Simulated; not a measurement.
# C2H4FO (charge +1): molecular dynamics, part 2 of 2

Purpose: to follow the molecule's vibrations and see whether its bonds hold. The start is relaxed first. Runs: 150 steps of 1 fs at constant energy, with velocities drawn for 200 K; 150 steps of 0.5 fs under a Langevin thermostat at 700 K. SMILES of the start: [OH2+]C=CF.

RHF/cc-pVDZ. The steps go on from the part before.

## Step 10: The trajectory

The trajectory, every 8 steps (energies from step 0):

```
time (fs)  T (K)  potential energy change (meV/atom)
      0.0    612                                 0.0
      4.0    448                                28.6
      8.0    485                                34.3
     12.0    321                                49.1
     16.0    597                                20.5
     20.0    414                                46.5
     24.0    388                                47.0
     28.0    365                                51.3
     32.0    297                                66.4
     36.0    431                                47.6
     40.0    500                                52.5
     44.0    664                                44.8
     48.0    564                                50.8
     52.0    416                                64.7
     56.0    665                                43.3
     60.0    781                                35.3
     64.0    688                                50.2
     68.0    587                                59.3
     72.0    920                                26.1
     75.0    755                                40.4
```

time (fs), T (K) and a bar:
```
      0.0        612 ################
      3.5        422 #######
      6.5        322 #
     10.0        297 
     13.0        454 ########
     16.5        687 ####################
     19.5        403 #####
     23.0        385 #####
     26.0        534 ############
     29.5        399 #####
     32.5        316 #
     36.0        431 #######
     39.0        581 ###############
     42.5        643 ##################
     45.5        720 ######################
     49.0        456 ########
     52.0        416 ######
     55.5        601 ################
     58.5        661 ###################
     62.0        669 ###################
     65.0        636 ##################
     68.5        636 ##################
     71.5        876 ##############################
     75.0        755 ########################
```

## Step 11: Frames from the trajectory

Positions (Å) and forces (eV/Å):

```xyz
8
time_fs=9.5 T=350 dE=0.3662
O    -0.408    1.210   -0.248    3.331   -1.585   -2.347
C     0.381    0.155    0.473    0.111   -0.212    0.691
C     0.240   -1.113    0.126    0.037    1.719    0.105
F    -0.592   -1.379   -0.809   -1.105   -0.813   -1.016
H     0.001    1.111   -1.177   -1.695    1.054    1.933
H    -1.357    1.150   -0.293   -0.637   -0.334    0.149
H     1.121    0.565    1.135   -0.334    0.340    0.156
H     0.786   -1.940    0.530    0.291   -0.168    0.329
8
time_fs=19.0 T=467 dE=0.3711
O    -0.456    1.144   -0.236    0.982    1.381   -3.127
C     0.357    0.169    0.487    0.596    2.197    0.151
C     0.280   -1.071    0.130   -1.415    0.390   -1.430
F    -0.571   -1.398   -0.816    0.538   -0.362    0.399
H    -0.140    1.528   -1.185   -1.071   -1.670    3.590
H    -1.393    0.953   -0.233   -0.285    0.051   -0.177
H     0.978    0.686    1.202   -0.030   -0.371    0.006
H     0.889   -1.791    0.568    0.684   -1.616    0.587
8
time_fs=28.0 T=365 dE=0.4106
O    -0.513    1.069   -0.211    0.171    3.787   -2.703
C     0.370    0.229    0.500    0.296   -2.607   -0.651
C     0.308   -1.053    0.093   -1.230    2.138    0.437
F    -0.553   -1.415   -0.827    0.368    0.516    0.023
H    -0.177    1.788   -0.899   -1.077   -2.558    2.292
H    -1.459    0.884   -0.259    0.268   -0.070    0.022
H     0.932    0.739    1.270   -0.009   -0.344   -0.158
H     0.756   -1.883    0.544    1.213   -0.863    0.738
8
time_fs=37.5 T=563 dE=0.3122
O    -0.598    1.068   -0.193    0.529    1.768   -0.548
C     0.401    0.190    0.462   -1.510    0.796   -0.400
C     0.292   -1.041    0.068   -0.235   -0.607   -0.297
F    -0.533   -1.427   -0.863   -0.040    0.329    0.093
H    -0.195    1.869   -0.641   -1.442   -1.601    0.544
H    -1.522    0.775   -0.448    1.904    0.511    0.347
H     0.977    0.671    1.239   -0.191   -0.040   -0.201
H     0.826   -1.808    0.536    0.986   -1.156    0.462
8
time_fs=47.0 T=702 dE=0.2808
O    -0.651    1.095   -0.116   -1.994   -1.212   -1.131
C     0.339    0.177    0.364    1.471   -0.712    1.512
C     0.293   -1.116    0.042    0.943    3.501   -0.162
F    -0.494   -1.412   -0.934   -0.993   -1.373   -0.486
H    -0.415    1.912   -0.564    0.498   -0.020   -0.047
H    -1.369    0.628   -0.614    0.850    0.817    0.625
H     1.004    0.679    1.072   -0.477   -0.480   -0.273
H     1.022   -1.805    0.433   -0.298   -0.522   -0.037
8
time_fs=56.0 T=665 dE=0.3464
O    -0.722    1.103   -0.063    0.072   -2.419   -0.725
C     0.316    0.157    0.373    0.911    0.317    1.135
C     0.338   -1.098   -0.001   -1.484   -0.414   -2.934
F    -0.471   -1.454   -1.021    0.020    0.432    1.171
H    -0.372    1.863   -0.521    0.236    0.514   -0.240
H    -1.305    0.609   -0.679    0.071    0.711    0.451
H     1.035    0.606    1.031   -0.291    0.225    0.378
H     0.955   -1.950    0.243    0.466    0.633    0.764
8
time_fs=65.5 T=585 dE=0.4868
O    -0.768    1.040   -0.032    0.071   -1.439    1.651
C     0.359    0.123    0.452   -2.291   -0.398   -1.645
C     0.357   -1.052   -0.161    1.838   -0.087    2.851
F    -0.428   -1.473   -1.090    0.026    0.476    0.132
H    -0.370    1.751   -0.440    0.885    2.741   -1.470
H    -1.530    0.765   -0.549    0.134   -0.638    0.137
H     0.904    0.618    1.256   -0.233   -0.529   -0.396
H     1.065   -1.737    0.341   -0.431   -0.125   -1.261
8
time_fs=75.0 T=755 dE=0.3234
O    -0.749    0.983    0.002   -0.857   -2.252    2.330
C     0.285    0.104    0.417    0.723    1.211    1.141
C     0.457   -1.001   -0.222    0.551   -3.637   -1.192
F    -0.367   -1.458   -1.142    0.341    1.031    0.076
H    -0.591    1.717   -0.519    0.665    2.286   -1.883
H    -1.569    0.534   -0.132   -1.052    0.076   -0.442
H     0.752    0.376    1.349    0.259    0.347   -0.325
H     1.255   -1.742   -0.019   -0.630    0.937    0.295
```

On run 2: Against a set 700 K the second half averages 635 K with a spread of 133 K. The bonds all hold.

## Step 12: What came out

What follows sums up all 2 parts.

```
                                 quantity                                    value
                  relaxation of the start                 26 moves, 0.104 eV lower
                            run 1: length                        150 steps of 1 fs
  run 1: temperature, first and last step                             200 and 80 K
          run 1: temperature, second half              mean 97 K, from 44 to 154 K
     run 1: potential energy, second half  +10 meV/atom from this run's first step
run 1: largest change of the total energy                            0.48 meV/atom
            run 1: bonds formed or broken                                        0
                            run 2: length                      150 steps of 0.5 fs
  run 2: temperature, first and last step                            612 and 755 K
          run 2: temperature, second half            mean 635 K, from 380 to 920 K
     run 2: potential energy, second half  +49 meV/atom from this run's first step
            run 2: bonds formed or broken                                        0
```

In words: Mean temperatures of the second halves: 97 K, 635 K. No bond formed or broke in any run. Averages from a run of 75 fs with 8 atoms are rough. The nuclei move classically, without zero-point motion, which matters most for hydrogen.

Time and hardware: 3 timed runs behind this (inputs of 8 atoms) needed 33 s to 1.8 min of wall time each, on one thread of Arm Neoverse V2. Launch command: `dft run input.yaml --threads 1 --pin off --max-ram 2048MiB --backend cpu --events-out ev --progress --plain --runs-dir out`. The hosts were shared with other jobs. The program was a development build.
